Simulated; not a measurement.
C3H6O2 can be A, `CCC(=O)O`, or B, `OC1COC1`.

Program: an electronic-structure code. Geometries: PBE0-D4/def2-TZVP. ΔE: electronic, gas phase. CCSD(T)/CBS adds triple-zeta CCSD(T) − MP2 to the extrapolated MP2 energy (def2 sets, frozen cores). Functionals use def2-TZVPP. B3LYP here is the variant with VWN-RPA as its local correlation; programs differ in this. One conformer a species, not always the lowest.

(1) Which is lower in electronic energy at CCSD(T)/CBS, and by how much? (An estimate is asked.)

(2) Give E(B) − E(A) in kcal/mol with CCSD(T)/def2-TZVPP, HF/def2-TZVPP, B3LYP, PBE-D4, B3LYP-D4, B2PLYP, CCSD/def2-TZVPP. (Best estimate.)

Largest T1 diagnostic: 0.014.

Answers

(1) The calculation gave: A, by 49.6 kcal/mol.

(2) Computed: CCSD(T)/def2-TZVPP 50.0, HF/def2-TZVPP 53.4, B3LYP 52.4, PBE-D4 50.5, B3LYP-D4 52.1, B2PLYP 52.5, CCSD/def2-TZVPP 49.5. None reverses the order clearly.

From PBE to PBE0 (25 % exact exchange), in def2-TZVPP and without D4, E(B) − E(A) moves by −1.3 kcal/mol. In def2-TZVPP, CCSD(T) changes the Hartree–Fock value by −3.4 kcal/mol (the triples alone add +0.5 kcal/mol) and MP2 changes it by −2.1 kcal/mol.

Wall-clock times of runs on species here (11 atoms): PBE-D4/def2-TZVPP single point (2 runs), 1.2 to 2 s each; PBE0-D4/def2-TZVP vibrational analysis, 1.8 min. They ran on 4 threads of Arm Neoverse V1 or Intel Xeon Platinum 8581C. The hosts were shared, so the times are rough. The program was a development build.
